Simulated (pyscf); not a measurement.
## Routes from H₂B–CH₃ + hydrogen (H₂)

The steps listed break at most three bonds and form at most three. Each was searched with GFN2-xTB (tblite) first. Optimised with ωB97X-D3(BJ)/def2-SVP in PySCF. Energies: ωB97M-D3(BJ)/def2-TZVP, kJ/mol, from the separated reactants, singlet surface; ΔG‡ with ideal gas, 1 atm, RRHO with modes under 100 cm⁻¹ raised to 100, one conformer, R ln 2 for chiral ones without a mode under 150 cm⁻¹.

```
products                                                              type    ΔE‡     ΔE  ΔG‡ 298 K  ΔG‡ 900 K  ν‡ (cm⁻¹)
------------  ------------------------------------------------------------  -----  -----  ---------  ---------  ---------
H₂B–CH₃ + H₂                                          four-centre exchange   26.2    0.0       77.0      161.0       964i
BH₃ + CH₄          four-centre exchange (B–C, H–H broken, B–H, C–H formed)   59.1  -14.4      111.7      195.3      1117i
CH₄ + BH₃     multi-bond step (B–C, C–H, H–H broken, C–H, C–H, B–H formed)  236.9  -14.4      275.9      356.2      1047i
```

Plain bond fissions and candidates not yet searched are not listed, and one of them may be faster. Each barrier is that of the saddle found; lower ones may exist.
